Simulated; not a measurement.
# As2⁻, sextet: the ladder up to UCCSDT(Q)

Geometry: that of the As2⁻, quartet, kept fixed. The quartet lies 2.8 eV lower here.

```xyz
2

As    0.0000    0.0000    0.0000
As    0.0000    0.0000    2.3976
```

Basis aug-cc-pVDZ. Only valence electrons are correlated (noble-gas cores and the filled d shells of p-block atoms frozen), which leaves 11 electrons in 44 orbitals. R marks a restricted (for open shells ROHF) determinant, U an unrestricted one. Active spaces: valence = (11e, 8o) chosen from the atoms' valence shells. No spin–orbit coupling is included, and no scalar relativity. This anion state lies near or above the neutral species, so the extra electron is weakly bound or unbound and the energies hang on the diffuse functions.

Full CI isn't at hand for all of this; UCCSDT(Q) serves as the reference, and is uncertain by the last step of the cluster series or more. The frozen core follows each run's orbitals, which can shift R against U totals by a few meV for light atoms and by up to 0.1 eV past Ca.

```
UHF ⟨S²⟩                          : 8.781
T1 diagnostic (RCCSD)             : 0.0211
largest doubles amplitude (RCCSD) : 0.047
T1 diagnostic (UCCSD)             : 0.0247
```

```json
{"level": "UHF", "E − E(UCCSDT(Q)) (kJ/mol)": "484.4", "wall time": "–"}
{"level": "UMP2", "E − E(UCCSDT(Q)) (kJ/mol)": "100.4", "wall time": "–"}
{"level": "UCCSD", "E − E(UCCSDT(Q)) (kJ/mol)": "20.6", "wall time": "–"}
{"level": "UCCSD(T)", "E − E(UCCSDT(Q)) (kJ/mol)": "4.2", "wall time": "52 s"}
{"level": "UCCSDT", "E − E(UCCSDT(Q)) (kJ/mol)": "1.1", "wall time": "–"}
```

Run but not shown, since their state, orbitals or frozen core can't be matched to the reference's or they repeat it: RHF, RMP2, CISD, RCCSD, RCCSD(T), BCCD(T), RCCSDT, RCCSDT(Q), CASSCF (valence space), NEVPT2 (valence space), MRCISD (valence space), MRCISD+Q (valence space).

Times hold each run's SCF and search for its determinant on a shared host, so for small cases they say little of a method's own cost; they ran on 1 thread of Arm Neoverse V2.

Natural occupations of CASSCF (valence space) about the gap: 1.999 1.001 1.001 1.001 1.001 1.000; effectively unpaired electrons, Σ n²(2−n)², 5.00.
